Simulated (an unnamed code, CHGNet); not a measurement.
## PdS (P4₂/m, No. 84): lattice parameter c by level of theory

No measured value is used here.

| level (code) | value (Å) |
|---|---|
| CHGNet 0.3.0 | 6.730 |
| LDA (unnamed code) | 6.531 |
| PBE (unnamed code) | (withheld) |
| PBEsol-D3(BJ) (unnamed code) | 6.525 |

Question: Some entries are withheld; supply them.

Answer: 
- PBE (unnamed code), value (Å): 6.669

PBEsol-D3(BJ): the run has no spin polarisation, which suits PdS, a non-magnetic compound of low-spin, square-planar Pd(II). Cutoffs and k meshes differ between the levels. The unnamed code's density-functional and Hartree–Fock values are scalar-relativistic unless marked +SOC, with PAW data made under PBE.

Machine-learned potentials (CHGNet 0.3.0) are trained on DFT data: a solid inside that data is no test of them.
